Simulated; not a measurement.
A nudged elastic band was laid between two geometries of CH$_{5}$AlO (8 atoms, charge 0, multiplicity 1).

Theory: RKS PBE0-D4/def2-SVP.

```
movable images  : 9
climbing image  : yes
spring          : 5.0 eV/Å²
optimiser       : quadratic models (default)
start path      : through a guess of the saddle point
force threshold : 0.05 eV/Å
iteration limit : 60
end points      : relaxed
```

Image 0:

```xyz
8
Properties=species:S:1:pos:R:3
Al 0.574 -0.027 -0.079
C 1.000 -0.068 1.826
H 0.145 -0.329 2.470
H 1.806 -0.794 2.027
H 1.380 0.914 2.157
H 1.650 0.274 -1.203
O -0.995 -0.308 -0.690
H -1.782 -0.507 -0.182
```

Image 10:

```xyz
8
Properties=species:S:1:pos:R:3
Al -1.237 0.872 -1.618
C 1.598 -0.083 1.629
H 0.694 -0.145 1.008
H 1.614 -0.915 2.347
H 1.605 0.870 2.175
H 2.488 -0.141 0.987
O -1.427 -0.315 -0.432
H -1.557 -0.990 0.229
```

**Question.** What changes between the two ends?

**Answer.** Bonds broken: Al1–C2, Al1–H6. Bonds formed: C2–H6. CH5AlO becomes AlHO + CH4.

**Question.** Give the energies along the band, and the barrier.

**Answer.** It converged. The highest image is number 3 of 0 to 10, 334.8 kJ/mol above the first end and 288.2 kJ/mol above the last; the last end lies 46.6 kJ/mol above the first. Neighbouring images differ by up to 3.0 eV, so the band resolves the path poorly. A vibrational analysis at the climbing image gives one clearly imaginary mode, 1424i cm⁻¹: a first-order saddle point. The orbitals stay closed-shell, which can raise the energy where a bond breaks towards radicals; this wasn't checked here.

| image | path coordinate (Å) | energy (kJ/mol) | Al1–C2 (Å) | Al1–H6 (Å) | C2–H6 (Å) |
| --- | --- | --- | --- | --- | --- |
| 0 | 0.00 | 0.0 | 1.95 | 1.58 | 3.12 |
| 1 | 1.06 | 0.5 | 1.95 | 1.58 | 3.13 |
| 2 | 2.13 | 45.6 | 1.91 | 1.56 | 2.71 |
| 3 | 3.19 | 334.8 | 2.16 | 1.58 | 1.73 |
| 4 | 3.88 | 121.4 | 2.59 | 1.94 | 1.16 |
| 5 | 4.58 | 63.2 | 3.18 | 2.46 | 1.10 |
| 6 | 5.27 | 50.3 | 3.64 | 3.01 | 1.10 |
| 7 | 5.96 | 49.1 | 3.84 | 3.40 | 1.10 |
| 8 | 6.66 | 47.8 | 3.94 | 3.68 | 1.10 |
| 9 | 7.35 | 46.7 | 4.19 | 4.18 | 1.10 |
| 10 | 8.04 | 46.6 | 4.41 | 4.66 | 1.10 |

**Question.** What is the geometry of the highest image?

**Answer.** 
```xyz
8
Properties=species:S:1:pos:R:3
Al 0.367 -0.319 -0.401
C 1.180 -0.041 1.585
H 0.583 -0.825 2.088
H 2.216 -0.092 1.949
H 0.770 0.965 1.792
H 1.880 -0.398 0.047
O -1.283 -0.044 -0.016
H -1.935 -0.092 -0.720
```

The band took 25 iterations and about 4 core-minutes.

Time of the run: 3.7 min on 1 thread of Intel(R) Xeon(R) 6975P-C (Granite Rapids) (shared host), peak memory 0.15 GiB.
